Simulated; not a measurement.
Stretching the C1–S2 bond in CH4S (SMILES CS) (multiplicity 1 held, fragments rigid). Energies count from the point at 1.823 Å.
Geometry at that point (charge 0, multiplicity 1):
```xyz
6

C     -1.0696    -0.4350     0.0783
S      0.5851     0.3188    -0.0544
H     -1.2140    -0.9036     1.0494
H     -1.7831     0.3805    -0.0271
H     -1.2409    -1.1556    -0.7185
H      1.2940    -0.8118     0.0960
```

R- and RO- levels are restricted; in cc, def2 and unpolarised 6-31G sets they are followed outwards from rest. Active spaces are followed from a long bond inwards. Levels need not reach the same state.

Cores are frozen in the correlated methods.

Run with an electronic-structure code (Gaussian basis) for Hartree–Fock, density functionals and correlated methods. Each number belongs to the level named beside it.

R-PBE/cc-pV(T+d)Z gives 111.84 kcal/mol for the energy at R = 5.834 Å.

**Question.** How do the other levels lie against it? Give each less PBE: R-r2SCAN/cc-pV(T+d)Z, R-wB97X-V/cc-pV(T+d)Z, R-MP2/cc-pV(T+d)Z, R-CCSD(T)/cc-pV(T+d)Z, SC-NEVPT2 on CASSCF(4,3)/cc-pV(T+d)Z, FIC-MRCISD+Q on CASSCF(4,3)/cc-pV(T+d)Z.

**Answer.** R-r2SCAN/cc-pV(T+d)Z 8.00; R-wB97X-V/cc-pV(T+d)Z 52.06; R-MP2/cc-pV(T+d)Z -25.95; R-CCSD(T)/cc-pV(T+d)Z -57.10; SC-NEVPT2 on CASSCF(4,3)/cc-pV(T+d)Z -28.29; FIC-MRCISD+Q on CASSCF(4,3)/cc-pV(T+d)Z -29.71 kcal/mol. 2 of 6 lie above PBE; the widest gap is to R-CCSD(T)/cc-pV(T+d)Z. At this stretch restricted CCSD(T) has broken down and falls far below both multireference levels: its value is a failure of the method, not the bond's true energy.

Doubts at one or more of the structures used: a restricted determinant that unrestricted orbitals would lower (R-PBE/cc-pV(T+d)Z, R-r2SCAN/cc-pV(T+d)Z, R-wB97X-V/cc-pV(T+d)Z, R-MP2/cc-pV(T+d)Z, R-CCSD(T)/cc-pV(T+d)Z); other coupled-cluster roots lie near (R-CCSD(T)/cc-pV(T+d)Z); T1 above 0.05 (R-CCSD(T)/cc-pV(T+d)Z); active orbitals that take no part (SC-NEVPT2 on CASSCF(4,3)/cc-pV(T+d)Z, FIC-MRCISD+Q on CASSCF(4,3)/cc-pV(T+d)Z).

The program is a first-principles code.
